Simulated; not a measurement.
Born–Oppenheimer molecular dynamics of C₂H₇B (10 atoms, charge 0, multiplicity 1). It starts from a relaxed structure.

Computed with RKS CAM-B3LYP/6-31G*.

```yaml
ensemble: NVE (velocity Verlet)
time_step: 1 fs
steps_asked: 150
starting_velocities_drawn_for: 50 K
seed: 618864
```

Frames 5 fs apart, positions in Å, forces in eV/Å.

Velocities at 30.0 fs (Å/ps):

```
B 0.49 -0.02 0.02
C -0.10 0.90 0.04
H -0.37 -6.61 -0.53
H -1.23 1.13 -1.19
H -1.06 -0.87 2.31
H 0.91 -5.71 -3.95
C 0.21 -0.56 0.81
H -3.34 -0.22 3.12
H 1.54 -0.43 -8.40
H -2.99 8.89 -1.68
```

```xyz
10
Properties=species:S:1:pos:R:3:forces:R:3 time_fs=30.0 energy_less_start_eV=0.037 T=16
B -0.064 -0.114 0.051 -0.26 0.05 -0.51
C -0.005 0.054 1.592 0.28 0.59 0.86
H -0.966 0.001 2.121 0.04 -0.16 -0.13
H 0.727 -0.601 2.089 -0.19 0.01 -0.13
H 0.373 1.084 1.825 -0.13 -0.47 -0.35
H 0.940 -0.352 -0.554 0.20 -0.05 0.03
C -1.375 0.017 -0.807 -0.23 -0.30 0.48
H -1.677 -0.997 -1.116 0.03 -0.12 0.23
H -2.232 0.455 -0.272 0.18 -0.03 -0.24
H -1.220 0.499 -1.764 0.08 0.47 -0.24
10
Properties=species:S:1:pos:R:3:forces:R:3 time_fs=35.0 energy_less_start_eV=0.023 T=29
B -0.063 -0.114 0.046 0.07 -0.07 -0.26
C -0.005 0.061 1.598 -0.20 -0.51 -0.11
H -0.967 -0.044 2.105 -0.10 0.06 0.00
H 0.713 -0.604 2.075 0.16 -0.16 0.06
H 0.361 1.060 1.807 0.16 0.60 0.07
H 0.952 -0.381 -0.560 -0.13 0.08 0.18
C -1.374 0.012 -0.803 0.02 0.26 -0.55
H -1.686 -1.007 -1.083 0.11 0.02 -0.07
H -2.231 0.463 -0.311 -0.15 0.10 0.31
H -1.227 0.560 -1.760 0.06 -0.37 0.36
10
Properties=species:S:1:pos:R:3:forces:R:3 time_fs=40.0 energy_less_start_eV=0.041 T=12
B -0.062 -0.116 0.036 -0.16 0.01 0.52
C -0.005 0.063 1.605 0.22 0.01 -0.36
H -0.981 -0.075 2.086 0.10 0.24 0.05
H 0.719 -0.627 2.067 -0.08 0.27 -0.02
H 0.363 1.104 1.790 -0.25 -0.56 0.05
H 0.950 -0.395 -0.535 0.14 0.02 -0.12
C -1.375 0.012 -0.805 -0.39 0.20 0.68
H -1.674 -1.015 -1.063 0.01 0.05 -0.21
H -2.239 0.479 -0.298 0.32 -0.23 0.05
H -1.216 0.568 -1.718 0.10 -0.01 -0.63
10
Properties=species:S:1:pos:R:3:forces:R:3 time_fs=45.0 energy_less_start_eV=0.025 T=27
B -0.063 -0.117 0.035 0.15 -0.10 0.34
C -0.004 0.063 1.603 -0.37 -0.45 -0.70
H -0.981 -0.056 2.080 0.00 0.03 0.11
H 0.721 -0.606 2.062 0.13 -0.05 0.18
H 0.329 1.079 1.792 0.19 0.45 0.16
H 0.966 -0.402 -0.530 -0.13 0.08 -0.04
C -1.379 0.016 -0.800 0.69 0.06 -0.57
H -1.658 -1.011 -1.087 -0.08 0.05 0.00
H -2.206 0.462 -0.261 -0.34 0.15 0.06
H -1.193 0.548 -1.760 -0.24 -0.22 0.46
10
Properties=species:S:1:pos:R:3:forces:R:3 time_fs=50.0 energy_less_start_eV=0.034 T=18
B -0.062 -0.120 0.042 0.07 -0.04 -0.14
C -0.008 0.057 1.591 0.14 0.45 0.47
H -0.977 -0.029 2.097 0.03 -0.16 -0.04
H 0.738 -0.583 2.088 -0.19 0.07 -0.09
H 0.320 1.100 1.816 -0.02 -0.38 -0.27
H 0.960 -0.392 -0.535 -0.03 0.03 -0.01
C -1.375 0.021 -0.800 -0.08 -0.36 0.64
H -1.660 -0.998 -1.111 -0.08 -0.07 0.23
H -2.215 0.459 -0.230 0.19 -0.09 -0.44
H -1.212 0.505 -1.751 -0.02 0.56 -0.35
10
Properties=species:S:1:pos:R:3:forces:R:3 time_fs=55.0 energy_less_start_eV=0.023 T=29
B -0.059 -0.124 0.045 -0.11 0.07 -0.29
C -0.010 0.056 1.586 -0.14 -0.03 0.52
H -0.969 -0.036 2.107 -0.08 -0.08 -0.10
H 0.728 -0.556 2.103 0.12 -0.22 -0.03
H 0.317 1.080 1.791 0.10 0.34 -0.13
H 0.949 -0.377 -0.544 0.17 -0.04 -0.04
C -1.369 0.021 -0.795 0.10 0.01 -0.73
H -1.678 -0.997 -1.090 0.06 -0.04 0.05
H -2.212 0.452 -0.270 -0.30 0.20 0.24
H -1.244 0.550 -1.766 0.07 -0.21 0.51
10
Properties=species:S:1:pos:R:3:forces:R:3 time_fs=60.0 energy_less_start_eV=0.031 T=21
B -0.058 -0.127 0.043 0.16 0.04 -0.19
C -0.014 0.057 1.591 0.28 -0.02 0.16
H -0.976 -0.061 2.096 -0.05 0.14 -0.01
H 0.731 -0.565 2.106 -0.03 0.08 -0.11
H 0.327 1.104 1.732 -0.15 -0.20 0.06
H 0.966 -0.367 -0.557 -0.14 0.03 0.15
C -1.365 0.020 -0.797 -0.86 0.09 0.64
H -1.684 -1.003 -1.058 0.09 0.04 -0.19
H -2.238 0.469 -0.281 0.44 -0.21 0.06
H -1.254 0.576 -1.716 0.26 0.02 -0.58
10
Properties=species:S:1:pos:R:3:forces:R:3 time_fs=65.0 energy_less_start_eV=0.024 T=27
B -0.055 -0.129 0.038 -0.21 0.08 0.27
C -0.014 0.056 1.598 -0.08 -0.12 -0.58
H -0.991 -0.056 2.082 0.12 0.12 0.06
H 0.735 -0.565 2.091 0.06 0.05 0.13
H 0.313 1.106 1.690 -0.04 -0.02 0.26
H 0.965 -0.356 -0.544 0.13 -0.05 -0.07
C -1.373 0.021 -0.794 0.48 0.12 -0.52
H -1.670 -1.004 -1.065 -0.02 0.03 -0.15
H -2.205 0.461 -0.261 -0.33 0.18 0.26
H -1.218 0.579 -1.741 -0.10 -0.37 0.34
10
Properties=species:S:1:pos:R:3:forces:R:3 time_fs=70.0 energy_less_start_eV=0.031 T=21
B -0.055 -0.130 0.037 -0.02 -0.03 0.14
C -0.014 0.052 1.595 0.07 0.04 -0.43
H -0.986 -0.028 2.084 -0.04 -0.12 0.12
H 0.746 -0.551 2.101 -0.09 0.06 0.06
H 0.291 1.105 1.702 0.11 0.07 0.13
H 0.980 -0.353 -0.539 -0.10 -0.01 0.00
C -1.376 0.024 -0.794 0.10 -0.30 0.59
H -1.661 -0.996 -1.102 -0.13 0.03 0.16
H -2.205 0.469 -0.209 0.23 -0.16 -0.49
H -1.196 0.529 -1.735 -0.14 0.44 -0.29
10
Properties=species:S:1:pos:R:3:forces:R:3 time_fs=75.0 energy_less_start_eV=0.025 T=27
B -0.056 -0.130 0.039 0.08 -0.02 -0.07
C -0.014 0.050 1.585 -0.05 0.57 0.51
H -0.980 -0.025 2.106 0.10 -0.15 -0.14
H 0.743 -0.527 2.124 -0.03 -0.10 -0.09
H 0.291 1.112 1.742 -0.02 -0.28 -0.16
H 0.979 -0.355 -0.536 -0.09 -0.02 -0.01
C -1.374 0.022 -0.789 0.60 -0.13 -0.70
H -1.678 -0.986 -1.109 -0.06 -0.08 0.14
H -2.190 0.462 -0.236 -0.43 0.21 0.11
H -1.210 0.546 -1.752 -0.12 0.00 0.41
10
Properties=species:S:1:pos:R:3:forces:R:3 time_fs=80.0 energy_less_start_eV=0.030 T=22
B -0.056 -0.132 0.041 -0.07 0.04 0.02
C -0.015 0.057 1.583 0.09 -0.25 0.46
H -0.966 -0.055 2.103 -0.25 -0.02 -0.04
H 0.733 -0.526 2.128 0.09 -0.16 -0.16
H 0.294 1.089 1.754 0.07 0.46 -0.05
H 0.963 -0.364 -0.537 0.15 -0.06 -0.10
C -1.365 0.019 -0.792 -0.86 0.19 0.28
H -1.706 -0.989 -1.085 0.13 0.04 -0.06
H -2.227 0.478 -0.264 0.44 -0.23 -0.01
H -1.243 0.580 -1.716 0.20 -0.02 -0.32
10
Properties=species:S:1:pos:R:3:forces:R:3 time_fs=85.0 energy_less_start_eV=0.027 T=25
B -0.056 -0.132 0.042 0.17 0.02 -0.19
C -0.013 0.061 1.590 0.10 0.19 0.21
H -0.986 -0.087 2.084 0.19 0.18 -0.06
H 0.740 -0.555 2.096 -0.03 0.09 -0.04
H 0.302 1.123 1.750 -0.22 -0.50 -0.01
H 0.969 -0.383 -0.554 -0.16 0.04 0.14
C -1.368 0.018 -0.794 -0.01 0.21 -0.33
H -1.707 -0.989 -1.076 0.12 -0.05 -0.20
H -2.206 0.465 -0.274 -0.27 0.17 0.42
H -1.237 0.599 -1.723 0.11 -0.35 0.07
```

Of the whole run (150 fs, mean temperature of the second half 25 K): The conserved energy stayed within 0.18 meV per atom of its start (net change 0.14 meV per atom), so the integration is sound. Over the second half the temperature averaged 0.50 of the 50 K drawn at the start: a run that starts near a minimum puts about half its kinetic energy into the potential. A run of 0.15 ps of so small a system gives no equilibrium averages.

Time of the run: 4.1 min on 1 thread of Arm Neoverse V2, on a shared host, peak memory 0.12 GiB.
